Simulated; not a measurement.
`OC1CCS1` → `C=C(S)OC`  (isomerisation)

Gas-phase electronic energies from the program, PBE0-D4/def2-TZVP geometries. CCSD(T)/CBS is the MP2 limit (def2-TZVPP, def2-QZVPP) plus CCSD(T) − MP2 in def2-TZVPP, frozen cores. Functionals use def2-TZVPP. Each species was taken in one conformer, which may not be the lowest.

```json
{"level": "PBE", "ΔE (kcal/mol)": "9.1"}
{"level": "r2SCAN", "ΔE (kcal/mol)": "7.7"}
{"level": "CCSD/def2-TZVPP", "ΔE (kcal/mol)": "9.7"}
{"level": "HF/def2-QZVPP", "ΔE (kcal/mol)": "5.5"}
{"level": "MP2/def2-QZVPP", "ΔE (kcal/mol)": "11.8"}
{"level": "HF/CBS(def2)", "ΔE (kcal/mol)": "5.5"}
{"level": "MP2/CBS(def2)", "ΔE (kcal/mol)": "12.2"}
{"level": "CCSD/CBS(def2)", "ΔE (kcal/mol)": "10.6"}
```

Task: What does CCSD(T)/CBS give? (Estimate.)

Result: The calculation gave: +10.4 kcal/mol. The listed levels differ from it by -1.3, -2.7, -0.7, -4.9, 1.4, -4.9, 1.8, 0.2 kcal/mol.

Largest T1 diagnostic among the species: 0.012.

From PBE to PBE0 (25 % exact exchange), in def2-TZVPP and without D4, ΔE moves by +2.3 kcal/mol. In def2-TZVPP, CCSD(T) changes the Hartree–Fock value by +4.0 kcal/mol (the triples alone add −0.2 kcal/mol) and MP2 changes it by +5.7 kcal/mol.

CCSD(T)/CBS has its own doubt, a few kJ/mol and more with outer-core shells, so smaller differences from it don't rank the levels.

Wall-clock times of runs on species here (11 atoms): PBE0-D4/def2-TZVPP single point (2 runs), 2.1 to 2.9 s each; MP2/def2-QZVPP single point (2 runs), 16 to 24 s each; PBE0-D4/def2-TZVP relaxation (2 runs), 20 to 27 s each; CCSD(T)/def2-TZVPP single point (2 runs), 1.7 to 2.5 min each. They ran on 4 threads of Arm Neoverse V1 or Arm Neoverse V2. The hosts were shared, and the program was a development build.
